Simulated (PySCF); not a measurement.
C4H4S, triplet, at a GFN2-xTB geometry (a higher spin typed on purpose: for a closed-shell molecule this is an excited state). Base run: PBE0/STO-3G (PySCF).

The PySCF input:
```python
from pyscf import gto, scf, dft

mol = gto.Mole()
mol.atom = '''
    C     0.350925   -1.447307    0.170024
    C    -0.956479   -1.133105    0.219030
    C    -1.198458    0.284676    0.045372
    S     0.282462    1.203636   -0.181475
    C     1.196972   -0.291006   -0.044417
    H     0.774670   -2.429034    0.272395
    H    -1.771151   -1.817209    0.367821
    H    -2.144377    0.783945    0.044280
    H     2.263712   -0.275429   -0.120950
'''
mol.basis = 'sto-3g'
mol.charge = 0
mol.spin = 2
mol.verbose = 4
mol.build()

mf = dft.UKS(mol)
mf.xc = 'pbe0'
mf.kernel()
```

Variants of this job, named by their change:

```json
[
 {"change": "base", "ΔE vs base (eV)": "0.00", "<S^2>": "2.006", "SCF cycles": "9", "dipole (D)": "0.33"},
 {"change": "charge = 0; multiplicity = 7", "ΔE vs base (eV)": "16.71", "<S^2>": "12.010", "SCF cycles": "10", "dipole (D)": "2.02"},
 {"change": "charge = 2; multiplicity = 3; reference = restricted open-shell", "ΔE vs base (eV)": "18.71", "<S^2>": "2.000", "SCF cycles": "10", "dipole (D)": "-"},
 {"change": "charge = -1; multiplicity = 2", "ΔE vs base (eV)": "2.06", "<S^2>": "0.775", "SCF cycles": "10", "dipole (D)": "-"},
 {"change": "charge = 0; multiplicity = 1", "ΔE vs base (eV)": "-2.99", "<S^2>": "0.000", "SCF cycles": "8", "dipole (D)": "0.65"},
 {"change": "charge = 0; multiplicity = 7; reference = restricted open-shell", "ΔE vs base (eV)": "16.82", "<S^2>": "12.000", "SCF cycles": "17", "dipole (D)": "2.04"},
 {"change": "charge = 0; multiplicity = 5", "ΔE vs base (eV)": "6.34", "<S^2>": "6.010", "SCF cycles": "10", "dipole (D)": "0.89"},
 {"change": "reference = restricted open-shell", "ΔE vs base (eV)": "[?]", "<S^2>": "2.000", "SCF cycles": "8", "dipole (D)": "[?]"},
 {"change": "charge = 1; multiplicity = 2", "ΔE vs base (eV)": "[?]", "<S^2>": "[?]", "SCF cycles": "10", "dipole (D)": "-"},
 {"change": "charge = 1; multiplicity = 4", "ΔE vs base (eV)": "7.36", "<S^2>": "3.755", "SCF cycles": "10", "dipole (D)": "-"},
 {"change": "charge = 2; multiplicity = 3", "ΔE vs base (eV)": "18.69", "<S^2>": "2.002", "SCF cycles": "11", "dipole (D)": "-"}
]
```

Task: Fill in the missing entries.

Result: 
- reference = restricted open-shell, ΔE vs base (eV): 0.05
- reference = restricted open-shell, dipole (D): 0.31
- charge = 1; multiplicity = 2, ΔE vs base (eV): 3.41
- charge = 1; multiplicity = 2, <S^2>: 0.787

Open shells are given as the SCF converged; they aren't shown to be the lowest states, and a large step between rows can be another state.

All states are at the same geometry, so the differences are vertical. Another spin state of an ion may lie lower. Anions depend strongly on diffuse functions, and one that lies above the neutral species isn't bound at this level. A row whose <S^2> is well above S(S+1) is a mixture of spin states.
